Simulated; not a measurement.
Results of PBE (PAW) for fcc Au.

A relaxed, unreconstructed slab of the (221) face has 18 atoms, two equal faces of 25.936 Å² each and an energy of -236685.3575 eV. A bulk cell of 18 atoms with the same orientation and in-plane k mesh has -236687.9243 eV. Energies are extrapolated to zero smearing.

Settings: plane-wave cutoff 500 eV, 6×18×1 k mesh (along the axes of the cell as run), Fermi–Dirac smearing 0.1 eV, scalar-relativistic PAW data made under PBE.

Worked out: γ = (E_slab − N E_bulk per atom)/2A = [-236685.3575 − 18 × (-236687.9243/18)]/(2 × 25.936) = 0.0495 eV/Å². With 16.022 J/m² per eV/Å² this is 0.79 J/m², or 1.28 eV per surface cell and face.
